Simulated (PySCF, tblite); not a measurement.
# C₄H₈O: protonation, NMR shifts

Wanted: protonation, NMR shifts for C₄H₈O (`C1CCOC1`).

Programs: tblite 0.8.0 and PySCF 2.14.0, with routines of our own; each step states its level. All values are computed. Atoms count from 0.

## 1. The starting structure

13 atoms, charge 0, multiplicity 1; geometry from: start built from the parent or by distance geometry.

## 2. Relaxing the molecule with GFN2-xTB

Job settings and geometry (Å):

```
{"job": {"kind": "relax", "xc": "GFN2-xTB", "basis": "xTB"}, "charge": 0, "multiplicity": 1}
C     -0.362800     1.011000    -0.038100
C      0.986800     0.418700     0.115900
C      0.717900    -1.065800     0.012400
O     -0.350600    -1.025700    -0.943500
C     -1.236500    -0.204000    -0.214800
H     -0.669900     1.625900     0.842200
H     -0.355400     1.662600    -0.949000
H      1.707600     0.793900    -0.618200
H      1.446600     0.588200     1.127100
H      0.226900    -1.374800     0.970600
H      1.542100    -1.678300    -0.306000
H     -1.478900    -0.733400     0.716200
H     -2.182800    -0.017300    -0.750200
```

Command:

```console
> OMP_NUM_THREADS=1 python redox_run.py task.json out
```

The driver reads the jobs from task.json and runs them one after another.

Output:

```text
step      E/eV     max force
  0    -454.00707    3.307
  1    -454.23332    1.010
  2    -454.28916    0.788
  3    -454.38954    0.489
  4    -454.41583    0.458
  5    -454.47164    0.524
  6    -454.52223    0.530
  7    -454.55799    0.388
  8    -454.57309    0.294
  9    -454.58563    0.305
 10    -454.59581    0.297
 11    -454.60460    0.224
 12    -454.61067    0.172
 13    -454.61465    0.123
 14    -454.61697    0.110
 15    -454.61837    0.086
 16    -454.61922    0.073
 17    -454.61973    0.053
 18    -454.62007    0.049
 19    -454.62031    0.040
 20    -454.62048    0.030
 21    -454.62059    0.035
 22    -454.62068    0.026
 23    -454.62075    0.017
 24    -454.62078    0.009
```

The steps of the relaxation:

```
step  energy from step 0 (eV)  largest force (eV/Å)
   0                   0.0000                3.3068
   1                  -0.2262                1.0096
   2                  -0.2821                0.7876
   3                  -0.3825                0.4889
   4                  -0.4088                0.4584
   5                  -0.4646                0.5240
   6                  -0.5152                0.5305
   7                  -0.5509                0.3882
   8                  -0.5660                0.2943
   9                  -0.5786                0.3049
  10                  -0.5887                0.2967
  11                  -0.5975                0.2240
  12                  -0.6036                0.1719
  13                  -0.6076                0.1230
  14                  -0.6099                0.1099
  15                  -0.6113                0.0862
  16                  -0.6121                0.0730
  17                  -0.6127                0.0530
  18                  -0.6130                0.0491
  19                  -0.6132                0.0401
  20                  -0.6134                0.0298
  21                  -0.6135                0.0353
  22                  -0.6136                0.0262
  23                  -0.6137                0.0168
  24                  -0.6137                0.0095
```

Close pairs (by a distance rule), those that changed most:

```
 bond  before (Å)  after (Å)  change (Å)
C0–C1       1.482      1.539      +0.057
C1–H8       1.124      1.088      -0.035
C0–C4       1.507      1.539      +0.032
C0–H6       1.120      1.089      -0.031
C0–H5       1.117      1.088      -0.029
C1–C2       1.512      1.539      +0.027
C2–O3       1.434      1.409      -0.025
C2–H9       1.120      1.101      -0.019
```

The end geometry stands in the next job.

## 3. Vibrational analysis with GFN2-xTB

Job settings and geometry (Å):

```
{"job": {"kind": "ir", "xc": "GFN2-xTB", "basis": "xTB"}, "charge": 0, "multiplicity": 1}
C     -0.378936     1.041746    -0.018036
C      1.012272     0.411850     0.172111
C      0.742934    -1.096709     0.025736
O     -0.457621    -1.210302    -0.702931
C     -1.293291    -0.176675    -0.235892
H     -0.693894     1.621996     0.846835
H     -0.393776     1.690025    -0.892820
H      1.700657     0.752693    -0.599754
H      1.442821     0.642195     1.144727
H      0.625376    -1.560672     1.017102
H      1.519392    -1.627519    -0.525201
H     -1.763226    -0.474185     0.714190
H     -2.071483    -0.013470    -0.981522
```

Output:

```text
mode    cm-1     km/mol
  1      35.0      0.06
  2     258.9      9.65
  3     645.9      5.14
  4     651.2      0.50
  5     818.1      4.54
  6     870.8      1.74
  7     960.5      0.70
  8     974.9     45.57
  9     978.0      4.24
 10     981.9      5.37
 11    1093.5      7.62
 12    1102.9     51.76
 13    1116.5      9.97
 14    1177.6      5.77
 15    1180.8      1.27
 16    1211.2      2.59
 17    1231.2     14.50
 18    1282.6      1.51
 19    1288.4      1.36
 20    1311.4      0.90
 21    1318.5     15.45
 22    1470.1      1.15
 23    1478.5      0.34
 24    1485.0      0.16
 25    1501.2      0.82
 26    2853.4     18.34
 27    2856.8    120.35
 28    2994.3     23.69
 29    2995.1      9.07
 30    3001.1     18.81
 31    3016.1     62.81
 32    3016.6     53.59
 33    3023.2     37.58
ZPE 300.150  H(298)-E 315.618  G(298)-E 226.718 kJ/mol  S 298.17 J/(mol K)
```

The strongest bands and the atoms that carry them (share of the mass-weighted mode):

| cm⁻¹ | km/mol | atoms |
| --- | --- | --- |
| 975 | 45.6 | C2 21 %, C4 21 %, O3 19 %, H12 13 % |
| 1103 | 51.8 | O3 35 %, C2 21 %, C4 21 % |
| 2857 | 120.3 | H9 52 %, H11 40 % |
| 2994 | 23.7 | H10 42 %, H7 17 %, H12 15 %, H6 12 % |
| 3001 | 18.8 | H10 18 %, H12 17 %, H7 17 %, H6 16 % |
| 3016 | 62.8 | H6 47 %, H8 40 % |
| 3017 | 53.6 | H7 51 %, H5 29 % |
| 3023 | 37.6 | H5 50 %, H8 28 %, H6 11 % |

## 4. Geometry optimisation at PBE0-D3(BJ)/def2-SVP

The job, as its differences from that of step 3:

```diff
@@ -1,2 +1,2 @@
-{"job": {"kind": "ir", "xc": "GFN2-xTB", "basis": "xTB"}, "charge": 0, "multiplicity": 1}
+{"job": {"xc": "PBE0", "basis": "def2-SVP", "d3": "d3bj", "grid": 1, "kind": "geom"}, "charge": 0, "multiplicity": 1}
 C     -0.378936     1.041746    -0.018036
```

Output:

```text
step   0  E = -232.01606897  max force = 0.010768
step   1  E = -232.01680645  max force = 0.002177
step   2  E = -232.01683445  max force = 0.000232
step   3  E = -232.01684579  max force = 0.000497
step   4  E = -232.01624194  max force = 0.009706
step   5  E = -232.01663092  max force = 0.005195
step   6  E = -232.01675403  max force = 0.003258
step   7  E = -232.01683031  max force = 0.002116
step   8  E = -232.01684484  max force = 0.001371
step   9  E = -232.01685315  max force = 0.000190
optimisation converged
```

Wall time 37 s (1 thread of Arm Neoverse V1, shared host).

The steps of the relaxation: (the energy doesn't fall at every step)

```
step  energy from step 0 (eV)  largest force component (eV/Å)
   0                   0.0000                          0.5537
   1                  -0.0201                          0.1119
   2                  -0.0208                          0.0119
   3                  -0.0211                          0.0256
   4                  -0.0047                          0.4991
   5                  -0.0153                          0.2671
   6                  -0.0186                          0.1675
   7                  -0.0207                          0.1088
   8                  -0.0211                          0.0705
   9                  -0.0213                          0.0098
```

Distances of close pairs at the start and the end, largest changes first:

```csv
bond,before (Å),after (Å),change (Å)
C0–H5,1.088,1.099,+0.011
C1–H8,1.088,1.099,+0.011
C0–H6,1.089,1.100,+0.011
C1–H7,1.089,1.099,+0.011
C2–H10,1.090,1.099,+0.009
C4–H12,1.090,1.099,+0.009
C4–H11,1.101,1.110,+0.009
C2–H9,1.101,1.110,+0.009
```

The end geometry stands in the next job.

| at the end point | value |
| --- | --- |
| point group (found at 0.08 Å tolerance) | Cs |
| rotational constants (GHz, main isotopes) | 7.226, 6.985, 4.039 |
| dipole moment (D) | 1.54 |

## 5. Harmonic vibrations (C₄H₈O): PBE0-D3(BJ)/def2-SVP

Job settings and geometry (Å):

```
{"job": {"xc": "PBE0", "basis": "def2-SVP", "d3": "d3bj", "grid": 2, "kind": "hessian"}, "charge": 0, "multiplicity": 1}
C     -0.462810     1.003938    -0.064650
C      0.975379     0.494288     0.160923
C      0.820594    -1.031239     0.074582
O     -0.341635    -1.251652    -0.680456
C     -1.266030    -0.292424    -0.239309
H     -0.839121     1.611438     0.770907
H     -0.520139     1.621847    -0.972302
H      1.648513     0.863211    -0.626231
H      1.395536     0.809860     1.126706
H      0.710301    -1.465143     1.090303
H      1.660503    -1.539136    -0.420885
H     -1.713397    -0.601727     0.728452
H     -2.075974    -0.221329    -0.979404
```

Output:

```text
coarse grid: 10392 points
cycle   1  E = -231.9192396128  dE =  5.381e-01  |g| = 5.202e-01  |ddm| = 3.573e+00
cycle   2  E = -231.8711717050  dE =  4.807e-02  |g| = 7.331e-01  |ddm| = 1.309e+00
cycle   3  E = -231.9745887406  dE = -1.034e-01  |g| = 6.237e-02  |ddm| = 8.301e-01
cycle   4  E = -231.9752235354  dE = -6.348e-04  |g| = 2.807e-02  |ddm| = 7.125e-02
cycle   5  E = -231.9754133613  dE = -1.898e-04  |g| = 5.496e-03  |ddm| = 3.016e-02
cycle   6  E = -231.9754200189  dE = -6.658e-06  |g| = 3.204e-04  |ddm| = 5.758e-03
final grid: 99016 points
cycle   7  E = -232.0167715134  dE = -2.059e-05  |g| = 1.037e-02  |ddm| = 3.461e-02
cycle   8  E = -232.0167499414  dE =  2.157e-05  |g| = 1.486e-02  |ddm| = 1.916e-02
cycle   9  E = -232.0167942360  dE = -4.429e-05  |g| = 9.459e-04  |ddm| = 1.137e-02
cycle  10  E = -232.0167944428  dE = -2.068e-07  |g| = 1.775e-04  |ddm| = 1.267e-03
cycle  11  E = -232.0167944492  dE = -6.401e-09  |g| = 2.547e-05  |ddm| = 1.951e-04
cycle  12  E = -232.0167944494  dE = -1.374e-10  |g| = 8.893e-06  |ddm| = 4.784e-05
cycle  13  E = -232.0167944494  dE = -1.825e-11  |g| = 1.608e-06  |ddm| = 1.051e-05
converged SCF energy = -232.0167944494

mode    cm-1
  1     -16.2
  2     290.0
  3     649.6
  4     653.5
  5     804.6
  6     873.1
  7     931.5
  8     954.8
  9     960.9
 10    1009.9
 11    1065.4
 12    1142.3
 13    1177.4
 14    1214.2
 15    1229.2
 16    1255.1
 17    1273.7
 18    1302.4
 19    1309.7
 20    1358.9
 21    1397.1
 22    1455.4
 23    1479.1
 24    1486.4
 25    1505.5
 26    2986.6
 27    2992.7
 28    3089.8
 29    3099.0
 30    3133.9
 31    3137.7
 32    3146.8
 33    3160.9
ZPE 308.296  H(298)-E 323.722  G(298)-E 234.200 kJ/mol  S 300.26 J/(mol K)
```

Run time: 2.9 min. Hardware: 1 thread of Arm Neoverse V1, shared host; peak memory 1.6 GiB.

Zero-point energy 308.30 kJ/mol (xTB gave 300.15). The log holds an imaginary mode, so this geometry is no minimum and the value is not that of one.

## 6. Single point (C4H8O): wB97X-D3(BJ)/def2-TZVP

Geometry: PBE0-D3(BJ)/def2-SVP.

The job, as its differences from that of step 5:

```diff
@@ -1,2 +1,2 @@
-{"job": {"xc": "PBE0", "basis": "def2-SVP", "d3": "d3bj", "grid": 2, "kind": "hessian"}, "charge": 0, "multiplicity": 1}
+{"job": {"kind": "sp", "xc": "wB97X", "basis": "def2-TZVP", "d3": "d3bj", "grid": 2}, "charge": 0, "multiplicity": 1}
 C     -0.462810     1.003938    -0.064650
```

Output:

```text
coarse grid: 10392 points
cycle   1  E = -232.5889545880  dE =  8.330e-01  |g| = 5.660e-01  |ddm| = 2.452e+00
cycle   2  E = -232.5888134098  dE =  1.412e-04  |g| = 6.165e-01  |ddm| = 6.548e-01
cycle   3  E = -232.6504437769  dE = -6.163e-02  |g| = 4.121e-02  |ddm| = 3.589e-01
cycle   4  E = -232.6508049540  dE = -3.612e-04  |g| = 1.527e-02  |ddm| = 4.520e-02
cycle   5  E = -232.6508596130  dE = -5.466e-05  |g| = 4.493e-03  |ddm| = 1.797e-02
cycle   6  E = -232.6508647972  dE = -5.184e-06  |g| = 5.013e-04  |ddm| = 4.660e-03
final grid: 99016 points
cycle   7  E = -232.6415699211  dE = -5.067e-05  |g| = 5.780e-03  |ddm| = 4.916e-02
cycle   8  E = -232.6415694958  dE =  4.253e-07  |g| = 6.139e-03  |ddm| = 6.550e-03
cycle   9  E = -232.6415755169  dE = -6.021e-06  |g| = 3.693e-04  |ddm| = 2.974e-03
cycle  10  E = -232.6415755411  dE = -2.418e-08  |g| = 1.941e-04  |ddm| = 5.541e-04
cycle  11  E = -232.6415755500  dE = -8.907e-09  |g| = 2.463e-05  |ddm| = 2.165e-04
converged SCF energy = -232.6415755500
```

It took 8.7 s on 1 thread of Arm Neoverse V1, shared host; peak memory 0.66 GiB.

## 7. Relaxing the molecule with GFN2-xTB

This step treats C₄H₉O+, `C1CC[OH+]C1`.

Job settings and geometry (Å):

```
{"job": {"kind": "relax", "xc": "GFN2-xTB", "basis": "xTB"}, "charge": 1, "multiplicity": 1}
C     -0.446600     0.997800    -0.069900
C      0.964600     0.502900     0.137900
C      0.838000    -1.038900     0.077800
O     -0.344100    -1.237000    -0.701100
C     -1.269300    -0.296300    -0.228000
H     -0.850100     1.609700     0.762100
H     -0.519700     1.627700    -0.983300
H      1.660000     0.872200    -0.621200
H      1.404500     0.803000     1.125500
H      0.700900    -1.467800     1.095600
H      1.653600    -1.543100    -0.427800
H     -1.721800    -0.608400     0.728300
H     -2.087100    -0.219000    -0.962800
H     -0.475600    -1.900100    -1.425600
```

Output:

```text
step      E/eV     max force
  0    -455.46944    1.982
  1    -455.57483    0.766
  2    -455.59619    0.445
  3    -455.61664    0.256
  4    -455.62431    0.298
  5    -455.63379    0.384
  6    -455.64439    0.512
  7    -455.66338    1.010
  8    -455.69566    0.849
  9    -455.73637    0.854
 10    -455.65758    2.897
 11    -455.83383    0.625
 12    -455.85594    0.638
 13    -455.88485    0.913
 14    -455.90618    0.770
 15    -455.96511    0.238
 16    -455.97006    0.186
 17    -455.97836    0.124
 18    -455.98041    0.211
 19    -455.98350    0.163
 20    -455.98566    0.140
 21    -455.98772    0.102
 22    -455.99038    0.177
 23    -455.99437    0.274
 24    -455.99890    0.278
 25    -456.00339    0.183
 26    -456.00813    0.167
 27    -456.01339    0.209
 28    -456.01941    0.323
 29    -456.02486    0.309
 30    -456.02856    0.246
 31    -456.03021    0.166
 32    -456.03134    0.090
 33    -456.03198    0.069
 34    -456.03305    0.061
 35    -456.03372    0.056
 36    -456.03421    0.047
 37    -456.03438    0.028
 38    -456.03449    0.019
 39    -456.03455    0.015
 40    -456.03458    0.012
 41    -456.03460    0.009
```

The steps of the relaxation: (not every step is listed) (the energy doesn't fall at every step)

```csv
step,energy from step 0 (eV),largest force (eV/Å)
0,0.0000,1.9824
1,-0.1054,0.7661
2,-0.1267,0.4449
3,-0.1472,0.2563
4,-0.1549,0.2980
5,-0.1643,0.3839
6,-0.1749,0.5125
7,-0.1939,1.0098
8,-0.2262,0.8495
10,-0.1881,2.8971
12,-0.3865,0.6380
14,-0.4367,0.7704
16,-0.5006,0.1856
18,-0.5110,0.2113
20,-0.5162,0.1397
22,-0.5209,0.1768
24,-0.5295,0.2784
26,-0.5387,0.1672
28,-0.5500,0.3233
30,-0.5591,0.2462
32,-0.5619,0.0899
34,-0.5636,0.0614
36,-0.5648,0.0470
37,-0.5649,0.0284
38,-0.5650,0.0186
39,-0.5651,0.0153
40,-0.5651,0.0117
41,-0.5652,0.0088
```

Close pairs (by a distance rule), those that changed most:

```
 bond  before (Å)  after (Å)  change (Å)
O3–C4       1.402      1.463      +0.061
C1–H8       1.122      1.087      -0.035
C2–O3       1.429      1.463      +0.034
C0–C1       1.510      1.543      +0.033
C0–H6       1.112      1.089      -0.023
C0–H5       1.109      1.087      -0.022
C1–C2       1.548      1.527      -0.022
C2–H9       1.113      1.092      -0.021
```

The end geometry stands in the next job.

(Continued in part 2 of 3.)
